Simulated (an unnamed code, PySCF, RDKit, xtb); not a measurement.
# BHO2: from the formula to a structure

Given the formula BHO2 and nothing else, which arrangement of the atoms is the most stable in the gas at 298.15 K, and what are its properties?

The funnel: GFN2-xTB relaxations, single points with a density functional, relaxations at BLYP-D3(BJ)/def2-SVP, harmonic vibrations, and a last energy at a higher level. All values are calculated.

4 further runs of the same task are left out: 4 set aside as unsound or not needed.

## 1. Possible bonding patterns

A program enumerates the bonding patterns with one Lewis structure each (two rings at most, one unusual centre or charged pair), with their diastereomers. O–O, O–halogen and N–halogen bonds and N–N–N chains are not drawn. That gives 1 candidate.

| label | SMILES | spin |
| --- | --- | --- |
| c248 | O=BO | singlet |

Candidates are built by distance geometry, with a force field where one applies, in up to four conformers (letters a to d). 8 starts with atoms placed at random are added, to find patterns that the rules miss.

## 2. Cheap relaxation of all starts

All 9 starts are relaxed the same way. One of them, c475 (atoms placed at random), in full:

start.xyz

```xyz
4
c475
B      0.487390     0.308960     0.591520
O     -0.321110    -0.717400     0.051440
O      0.656050     0.533930    -0.728730
H     -1.002270    -0.287430     0.754650
```

Command:

```sh
$ xtb start.xyz --gfn 2 --opt
```

The log of the run, cut to the lines that bear on the results:

```text
* xtb version 6.7.1
[...]
          :  # basis functions                  13          :
[...]
          :  # electrons                        16          :
[...]
          :  Hamiltonian                  GFN2-xTB          :
[...]
          :  net charge                          0          :
          :  unpaired electrons                  0          :
[...]
   *** convergence criteria satisfied after 24 iterations ***
[...]
   *** GEOMETRY OPTIMIZATION CONVERGED AFTER 16 ITERATIONS ***
[...]
   *** convergence criteria satisfied after 3 iterations ***
[...]
         ::                     SUMMARY                     ::
         :::::::::::::::::::::::::::::::::::::::::::::::::::::
         :: total energy              -9.962914196524 Eh    ::
         :: gradient norm              0.000788323110 Eh/a0 ::
         :: HOMO-LUMO gap              8.810787360075 eV    ::
         ::.................................................::
         :: SCC energy               -10.054381132743 Eh    ::
         :: -> isotropic ES            0.076896600002 Eh    ::
         :: -> anisotropic ES          0.002926194992 Eh    ::
         :: -> anisotropic XC         -0.001896286610 Eh    ::
         :: -> dispersion             -0.000918325376 Eh    ::
         :: repulsion energy           0.091466936219 Eh    ::
         :: add. restraining           0.000000000000 Eh    ::
         :: total charge               0.000000000000 e     ::
         :::::::::::::::::::::::::::::::::::::::::::::::::::::
[...]
         8        2.0000           -0.4693222             -12.7709 (HOMO)
         9                         -0.1455317              -3.9601 (LUMO)
[...]
     #   Z          covCN         q      C6AA      α(0)
     1   5          1.577     0.495    31.962    11.914
     2   8          1.594    -0.422    21.322     6.232
     3   8          0.789    -0.410    21.908     6.274
     4   1          0.806     0.337     0.618     1.235
[...]
     #   Z sym  total        # sym  WBO       # sym  WBO       # sym  WBO
 ---------------------------------------------------------------------------
     1   5      3.404 --     3      2.138     2      1.252
     2   8      2.227 --     1      1.252     4      0.854     3      0.121
     3   8      2.277 --     1      2.138     2      0.121
     4   1      0.886 --     2      0.854
 ---------------------------------------------------------------------------
[...]
molecular dipole:
                 x           y           z       tot (Debye)
 q only:       -0.960      -0.272       0.627
   full:       -1.269      -0.378       0.830       3.971
molecular quadrupole (traceless):
[...]
          | TOTAL ENERGY               -9.962914196524 Eh   |
          | GRADIENT NORM               0.000788323110 Eh/α |
          | HOMO-LUMO GAP               8.810787360075 eV   |
           -------------------------------------------------
[...]
```

## 3. Distinct minima at GFN2-xTB

9 of the 9 relaxations converged; 5 ended on a minimum already found. 4 distinct structures remain:

| label | start | SMILES after | spin | energy (kcal/mol) |
| --- | --- | --- | --- | --- |
| c321 | random and drawn | O=BO | singlet | 0.0 |
| c903 | random | B=[O+][O-] | singlet | 114.2 |
| c708 | random | [B]1[O][OH]1 ‡ | singlet | 162.2 |
| c790 | random | [B][OH][O] ‡ | singlet | 211.7 |

‡ marks the bonded skeleton alone, with all bonds drawn single: no Lewis structure was assigned that passes a check against the bond lengths.

## 4. Second filter: single points

A choice of the minima (the low ones first, few conformers of a pattern, up to a cap) and the lowest that fell apart get a single point at r2SCAN-D4/def2-SVP on the tight-binding geometry, and one at HF/STO-3G for comparison. The lowest singlets are also tried as triplets at the same geometry (label ending in t). The first, c321:

input.yaml

```yaml
crystal:
  periodic: [false, false, false]
  atoms:
    - {symbol: B, position_ang: [0.131300, 0.518272, 0.185397]}
    - {symbol: O, position_ang: [-0.358329, 1.095241, 1.112175]}
    - {symbol: O, position_ang: [0.647686, -0.047166, -0.870718]}
    - {symbol: H, position_ang: [1.027613, -0.919797, -0.836464]}
basis:
  gaussian: {orbitals: def2-SVP}
magnetization: {spin_polarized: false}
hamiltonian: {xc: r2scan, dispersion: d4}
scf: {lower_state_search: "off"}
```

Command:

```sh
$ dft run input.yaml --threads 1 --pin off --max-ram 2610MiB --events-out events.jsonl --progress --plain --runs-dir runs
```

The log of the run:

```text
Warning: RAYON_NUM_THREADS=1 ignored (pool sized by the plan → 1); use --threads N
Functional definition: r2SCAN
  name "r2SCAN"
  parameter k0 = 0.174
  parameter k1 = 0.065
  parameter a1 = 4.9479
  exchange = r2scan_x(k0 = k0, k1 = k1, a1 = a1)
  correlation = r2scan_c
these checks for a lower state are left out or cut short: stability, starts, cluster_reference, orbital_swaps, neighbouring_geometries, increment
498 factors; their error is unknown
mean field evaluation 1: about -4775.1157 eV, gradient 6.6e1 eV
mean field evaluation 2: about -4748.6117 eV, gradient 1.3e2 eV
mean field evaluation 4: about -4782.5317 eV, gradient 6.9e0 eV
mean field evaluation 8: about -4782.6078 eV, gradient 7.8e-2 eV
mean field -4782.60782335 eV, -175.7575957402 hartree, gradient 2.7e-6 eV, S^2 0.000000; 0 other end points of the search recorded, 0 dependent functions left out
reference -4782.60783051 eV, -175.7575960034 hartree; 11, 11 occupied and 36, 36 virtual orbitals, 498 factors
Total energy: -4782.61650865 eV, -175.7579149191 hartree
Checks for a lower state left out: stability, starts, cluster_reference, orbital_swaps, neighbouring_geometries, increment
```

It took 0.83 s on 1 thread of Arm Neoverse V1, shared host.

Relative energies in kcal/mol, each column from its lowest structure that stays in one piece:

| label | SMILES | spin | GFN2-xTB | HF/STO-3G | r2SCAN-D4/def2-SVP |
| --- | --- | --- | --- | --- | --- |
| c321 | O=BO | singlet | 0.0 | 0.0 | 0.0 |
| c903 | B=[O+][O-] | singlet | 114.2 | 139.0 | 155.3 |
| c708 | [B]1[O][OH]1 ‡ | singlet | 162.2 | 144.1 | 170.4 |
| c321t | O=BO | triplet | – | – | 172.1 |
| c708t | [B]1[O][OH]1 ‡ | triplet | – | – | 224.3 |
| c790 | [B][OH][O] ‡ | singlet | 211.7 | 210.5 | 232.8 |
| c903t | B=[O+][O-] | triplet | – | – | 248.6 |

‡ marks the bonded skeleton alone, with all bonds drawn single: no Lewis structure was assigned that passes a check against the bond lengths.

## 5. Relaxing the best candidates

3 candidates are relaxed at BLYP-D3(BJ)/def2-SVP (chosen among the lowest in one piece). The first, c321:

input.yaml

```yaml
crystal:
  periodic: [false, false, false]
  atoms:
    - symbol: B
      position_ang: [0.131300, 0.518272, 0.185397]
    - symbol: O
      position_ang: [-0.358329, 1.095241, 1.112175]
    - symbol: O
      position_ang: [0.647686, -0.047166, -0.870718]
    - symbol: H
      position_ang: [1.027613, -0.919797, -0.836464]
basis:
  gaussian: {orbitals: def2-SVP}
hamiltonian: {xc: {name: BLYP}, dispersion: d3bj}
relax: {f_tol: 0.003}
scf: {lower_state_search: off}
```

Command:

```sh
$ dft run input.yaml --threads 1 --pin off --max-ram 2610MiB --events-out events.jsonl --progress --plain --runs-dir runs
```

The log of the run, cut to the lines that bear on the results:

```text
Warning: RAYON_NUM_THREADS=1 ignored (pool sized by the plan → 1); use --threads N
[...]
Functional definition: BLYP
  name "BLYP"
[...]
498 factors; their error is unknown
[...]
mean field -4784.37111758 eV, -175.8223956078 hartree, gradient 1.4e-6 eV, S^2 0.000000; 0 other end points of the search recorded, 0 dependent functions left out
[...]
reference -4784.37134128 eV, -175.8224038288 hartree; 11, 11 occupied and 36, 36 virtual orbitals, 498 factors
relax step   1: F+E_penalty+E_count = -4784.45362548 eV  Δ(F+E_penalty+E_count) = +0.000e0 eV  max|allowed force component| = 1.964e0 eV/Å  Δτ_max = 0.0000 Å  (14 SCF iters, accepted)
[...]
relax step   6: F+E_penalty+E_count = -4784.52422577 eV  Δ(F+E_penalty+E_count) = -2.620e-5 eV  max|allowed force component| = 6.358e-3 eV/Å  Δτ_max = 0.0016 Å  (13 SCF iters, accepted)
[...]
relax step   7: F+E_penalty+E_count = -4784.52422622 eV  Δ(F+E_penalty+E_count) = -4.434e-7 eV  max|allowed force component| = 1.549e-4 eV/Å  Δτ_max = 0.0001 Å  (8 SCF iters, accepted)
Total energy: -4784.52445189 eV, -175.8280305398 hartree
Atom 0 at     0.131320     0.527410     0.168347 Å, force    -0.000093     0.000155     0.000093 eV/Å
Atom 1 at    -0.360565     1.084611     1.140353 Å, force     0.000057    -0.000087    -0.000072 eV/Å
Atom 2 at     0.655140    -0.035278    -0.921219 Å, force    -0.000008     0.000026    -0.000013 eV/Å
Atom 3 at     1.022375    -0.930194    -0.797091 Å, force     0.000044    -0.000094    -0.000008 eV/Å
Dipole moment:     0.339719    -0.563342    -0.354549 e Å
Checks for a lower state left out: stability, starts, cluster_reference, orbital_swaps, neighbouring_geometries, increment
```

Run time: 3.9 s. Hardware: 1 thread of Arm Neoverse V1, shared host.

Energy change by step (eV): 0.0000, -0.0578, -0.0641, -0.0677, -0.0706, -0.0706, -0.0706.

After the run. Bond lengths: B1–O2 1.224 Å, B1–O3 1.333 Å, O3–H4 0.975 Å. Angles: O2–B1–O3 177.6°, B1–O3–H4 115.5°.

## 6. Ranking at BLYP-D3(BJ)/def2-SVP

| label | spin | r2SCAN-D4/def2-SVP (kcal/mol) | BLYP-D3(BJ)/def2-SVP, relaxed (kcal/mol) | time | note |
| --- | --- | --- | --- | --- | --- |
| c708 | singlet | 170.4 | 0.0 | 8.7 s | same minimum as c321 |
| c321 | singlet | 0.0 | 0.0 | 3.9 s |  |
| c903 | singlet | 155.3 | 145.0 | 3.6 s |  |

c708: Bond lengths: B1–O2 1.224 Å, B1–O3 1.333 Å, O3–H4 0.975 Å. Angles: O2–B1–O3 177.6°, B1–O3–H4 115.5°.

c321: Bond lengths: B1–O2 1.224 Å, B1–O3 1.333 Å, O3–H4 0.975 Å. Angles: O2–B1–O3 177.6°, B1–O3–H4 115.5°.

c903: Bond lengths: B1–O2 1.230 Å, O2–O3 1.328 Å, B1–H4 1.179 Å. Angles: B1–O2–O3 180.0°, O2–B1–H4 180.0°.

## 7. Harmonic analysis of the finalists

The lowest few in one piece go on as finalists. Harmonic vibrations at BLYP-D3(BJ)/def2-SVP test each finalist and give the zero-point energy and the thermal terms. The first, c321:

input.yaml

```yaml
crystal:
  periodic: [false, false, false]
  atoms:
    - {symbol: B, position_ang: [0.131320, 0.527410, 0.168347]}
    - {symbol: O, position_ang: [-0.360565, 1.084611, 1.140353]}
    - {symbol: O, position_ang: [0.655140, -0.035278, -0.921219]}
    - {symbol: H, position_ang: [1.022375, -0.930194, -0.797091]}
basis:
  gaussian:
    orbitals: def2-SVP
hamiltonian:
  xc: {name: BLYP}
  dispersion: d3bj
scf:
  lower_state_search: off
phonons: {}
```

Command:

```sh
$ dft run input.yaml --threads 1 --pin off --max-ram 2610MiB --events-out events.jsonl --progress --plain --runs-dir runs
```

The log of the run, cut to the lines that bear on the results:

```text
Warning: RAYON_NUM_THREADS=1 ignored (pool sized by the plan → 1); use --threads N
[... 2 set-up lines as earlier in the session ...]
[...]
498 factors; their error is unknown
[...]
mean field -4784.44192019 eV, -175.8249975558 hartree, gradient 2.3e-6 eV, S^2 0.000000; 0 other end points of the search recorded, 0 dependent functions left out
[...]
reference -4784.44214600 eV, -175.8250058541 hartree; 11, 11 occupied and 36, 36 virtual orbitals, 498 factors
[...]
498 factors; their error is unknown
mean field -4784.44176546 eV, -175.8249918695 hartree, gradient 6.4e-7 eV, S^2 0.000000; 0 other end points of the search recorded, 0 dependent functions left out
[...]
reference -4784.44199128 eV, -175.8250001683 hartree; 11, 11 occupied and 36, 36 virtual orbitals, 498 factors
[...]
498 factors; their error is unknown
[...]
498 factors; their error is unknown
mean field -4784.44190950 eV, -175.8249971630 hartree, gradient 2.7e-6 eV, S^2 0.000000; 0 other end points of the search recorded, 0 dependent functions left out
[...]
reference -4784.44213532 eV, -175.8250054618 hartree; 11, 11 occupied and 36, 36 virtual orbitals, 498 factors
Total energy: -4784.52445135 eV, -175.8280305199 hartree
Atom 0 at     0.131320     0.527410     0.168347 Å, force    -0.000096     0.000159     0.000100 eV/Å
Atom 1 at    -0.360565     1.084611     1.140353 Å, force     0.000054    -0.000084    -0.000068 eV/Å
Atom 2 at     0.655140    -0.035278    -0.921219 Å, force    -0.000012     0.000042    -0.000026 eV/Å
Atom 3 at     1.022375    -0.930194    -0.797091 Å, force     0.000053    -0.000117    -0.000006 eV/Å
Dipole moment:     0.339719    -0.563342    -0.354550 e Å
Vibrations: 432.89 482.12 913.99 1006.45 2068.58 3726.17 cm⁻¹, zero-point energy 0.535004 eV
Checks for a lower state left out: stability, starts, cluster_reference, orbital_swaps, neighbouring_geometries, increment
```

Wall time 7.2 s (1 thread of Arm Neoverse V1, shared host).

## 8. Thermal terms of the finalists

At 298.15 K and 1 atm, ideal gas, rigid rotor and harmonic oscillator:

| label | SMILES | spin | point group | lowest mode (cm⁻¹) | zero-point (kcal/mol) | G − E (kcal/mol) |
| --- | --- | --- | --- | --- | --- | --- |
| c321 | O=BO | singlet | Cs | 433 | 12.3 | -2.3 |
| c903 | B=[O+][O-] | singlet | C∞v | 344 | 10.0 | -3.8 |

## 9. Last filter: a higher level

Single points at CCSD(T)/def2-TZVPP on the refined geometries decide the order.

c321, CCSD(T)/def2-TZVPP:

input.yaml, as its differences from that of step 7:

```diff
@@ -8,9 +8,3 @@
 basis:
-  gaussian:
-    orbitals: def2-SVP
-hamiltonian:
-  xc: {name: BLYP}
-  dispersion: d3bj
-scf:
-  lower_state_search: off
-phonons: {}
+  gaussian: {orbitals: def2-TZVPP}
+correlation: {method: ccsd_t, frozen_orbitals: {B: 1, H: 0, O: 1}}
```

Command:

```sh
$ dft run input.yaml --threads 1 --pin off --max-ram 2610MiB --events-out events.jsonl --progress --plain --runs-dir runs
```

The log of the run, cut to the lines that bear on the results:

```text
Warning: RAYON_NUM_THREADS=1 ignored (pool sized by the plan → 1); use --threads N
Functional definition: HF
  name "HF"
[...]
689 factors; integrals over basis functions are off by at most 1.1e-3 eV
[...]
mean field -4766.30856924 eV, -175.1586091995 hartree, gradient 3.1e-6 eV, S^2 0.000000; 0 other end points of the search recorded, 0 dependent functions left out
3 core orbitals not correlated: weight in the atoms' cores, before any rotation towards them, 1.000 or more for the frozen orbitals, at most 0.000 for the correlated occupied ones
reference -4766.30856924 eV, -175.1586091995 hartree; 8, 8 occupied and 96, 96 virtual orbitals, 689 factors
second order -15.24514533 eV of doubles, -0.00000000 eV of singles
cycle   1  -14.77723326 eV  change    4.7e-1 eV  update   9.9e-2
[...]
cycle   9  -15.24108878 eV  change   -1.4e-5 eV  update   1.8e-5
perturbative correction -0.61748241 eV, -0.0226920600 hartree
Total energy: -4782.16714043 eV, -175.7414009414 hartree
```

Run time: 3.6 s. Hardware: 1 thread of Arm Neoverse V1, shared host.

## 10. c903 at CCSD(T)/def2-TZVPP

input.yaml

```yaml
crystal:
  periodic: [false, false, false]
  atoms:
    - {symbol: B, position_ang: [0.000000, 0.000000, -0.652011]}
    - {symbol: O, position_ang: [0.000000, 0.000000, 0.577857]}
    - {symbol: O, position_ang: [0.000000, 0.000000, 1.905594]}
    - {symbol: H, position_ang: [0.000000, 0.000000, -1.831439]}
basis:
  gaussian:
    orbitals: def2-TZVPP
correlation:
  method: ccsd_t
  frozen_orbitals: {B: 1, H: 0, O: 1}
```

Command:

```sh
$ dft run input.yaml --threads 1 --pin off --max-ram 2610MiB --events-out events.jsonl --progress --plain --runs-dir runs
```

The log of the run, cut to the lines that bear on the results:

```text
Warning: RAYON_NUM_THREADS=1 ignored (pool sized by the plan → 1); use --threads N
[... 2 set-up lines as earlier in the session ...]
[...]
686 factors; integrals over basis functions are off by at most 1.3e-3 eV
[...]
mean field -4759.08111037 eV, -174.8930049850 hartree, gradient 1.9e-6 eV, S^2 0.000000; 0 other end points of the search recorded, 0 dependent functions left out
3 core orbitals not correlated: weight in the atoms' cores, before any rotation towards them, 1.000 or more for the frozen orbitals, at most 0.000 for the correlated occupied ones
reference -4759.08111037 eV, -174.8930049850 hartree; 8, 8 occupied and 96, 96 virtual orbitals, 686 factors
second order -15.23532334 eV of doubles, -0.00000000 eV of singles
cycle   1  -14.72261575 eV  change    5.1e-1 eV  update   1.5e-1
[...]
cycle  12  -15.44523023 eV  change    1.1e-5 eV  update   5.5e-6
perturbative correction -0.75219548 eV, -0.0276426740 hartree
Total energy: -4775.27853607 eV, -175.4882494007 hartree
```

Wall time 3.6 s (1 thread of Arm Neoverse V1, shared host).

## 11. Free energies and the winner

Energies in kcal/mol from c321; G adds the thermal terms to the CCSD(T)/def2-TZVPP energy. The columns left of the relaxed level are at the tight-binding geometries.

| label | SMILES | spin | GFN2-xTB | HF/STO-3G | r2SCAN-D4/def2-SVP | BLYP-D3(BJ)/def2-SVP | HF/def2-TZVPP | MP2/def2-TZVPP | CCSD(T)/def2-TZVPP | G | share at equilibrium | T1 |
| --- | --- | --- | --- | --- | --- | --- | --- | --- | --- | --- | --- | --- |
| c321 | O=BO | singlet | 0.0 | 0.0 | 0.0 | 0.0 | 0.0 | 0.0 | 0.0 | 0.0 | 100.0 % | 0.016 |
| c903 | B=[O+][O-] | singlet | 114.2 | 139.0 | 155.3 | 145.0 | 166.7 | 166.9 | 158.9 | 157.3 | < 0.1 % | 0.034 |

Lowest found: c321, `O=BO`, a singlet of point group Cs. Bond lengths: B1–O2 1.224 Å, B1–O3 1.333 Å, O3–H4 0.975 Å. Angles: O2–B1–O3 177.6°, B1–O3–H4 115.5°.

```xyz
4

B     0.1313    0.5274    0.1683
O    -0.3606    1.0846    1.1404
O     0.6551   -0.0353   -0.9212
H     1.0224   -0.9302   -0.7971
```

## 12. Density, orbitals and dipole (PBE0/def2-TZVPD)

input.yaml

```yaml
crystal:
  periodic: [false, false, false]
  atoms:
    - {symbol: B, position_ang: [0.131320, 0.527410, 0.168347]}
    - {symbol: O, position_ang: [-0.360565, 1.084611, 1.140353]}
    - {symbol: O, position_ang: [0.655140, -0.035278, -0.921219]}
    - {symbol: H, position_ang: [1.022375, -0.930194, -0.797091]}
basis:
  gaussian:
    orbitals: def2-TZVPD
hamiltonian:
  xc: pbe0
output: {forces: true, orbitals: {seedname: orbitals}}
```

Command:

```sh
$ dft run input.yaml --threads 1 --pin off --max-ram 2610MiB --events-out events.jsonl --progress --plain --runs-dir runs
```

The log of the run, cut to the lines that bear on the results:

```text
Warning: RAYON_NUM_THREADS=1 ignored (pool sized by the plan → 1); use --threads N
Functional definition: PBE0
  name "PBE0"
[...]
584 factors; their error is unknown
[...]
mean field -4785.51557923 eV, -175.8644537977 hartree, gradient 3.2e-5 eV, S^2 0.000000; 0 other end points of the search recorded, 0 dependent functions left out
[...]
reference -4785.51561799 eV, -175.8644552220 hartree; 11, 11 occupied and 115, 115 virtual orbitals, 584 factors
Total energy: -4785.51561799 eV, -175.8644552220 hartree
Atom 0 at     0.131320     0.527410     0.168347 Å, force    -0.239174     0.283710     0.449954 eV/Å
Atom 1 at    -0.360565     1.084611     1.140353 Å, force     0.443928    -0.498237    -0.885469 eV/Å
Atom 2 at     0.655140    -0.035278    -0.921219 Å, force     0.054789    -0.431897     0.547983 eV/Å
Atom 3 at     1.022375    -0.930194    -0.797091 Å, force    -0.259543     0.646423    -0.112468 eV/Å
Dipole moment:     0.364111    -0.585372    -0.412688 e Å
```

Run time: 2 s. Hardware: 1 thread of Arm Neoverse V1, shared host.

(Continued in part 2 of 2.)
